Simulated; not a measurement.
Compare A (`C=NC(C)O`) with its isomer B (`C/C=C(\N)O`).

Computed with an electronic-structure code on PBE0-D4/def2-TZVP structures; ΔE is electronic, products minus reactants. CCSD(T)/CBS is the MP2 limit (def2-TZVPP, def2-QZVPP) plus CCSD(T) − MP2 in def2-TZVPP, frozen cores. DFT in def2-TZVPP. B3LYP here is the variant with VWN-RPA as its local correlation; programs differ in this. One conformer a species, not always the lowest.

Q: Which is lower in electronic energy at CCSD(T)/CBS, and by how much? (An estimate is asked.)

A: Computed: B, by 7.1 kcal/mol.

Q: Give E(B) − E(A) in kcal/mol with CCSD/def2-TZVPP, ωB97M-V, MP2/def2-TZVPP, B2PLYP, B3LYP, PBE0-D4, PBE-D4. (Estimate.)

A: the program gave: CCSD/def2-TZVPP -6.2, ωB97M-V -8.4, MP2/def2-TZVPP -7.5, B2PLYP -7.7, B3LYP -8.6, PBE0-D4 -10.6, PBE-D4 -10.3. None reverses the order clearly.

Largest T1 diagnostic: 0.011.

Wall-clock times of runs on species here: CCSD(T)/def2-TZVPP single point (2 runs), 2.1 to 2.4 min each. They ran on 4 threads of AMD EPYC 7R43 or Arm Neoverse V2. Shared hosts; development build.
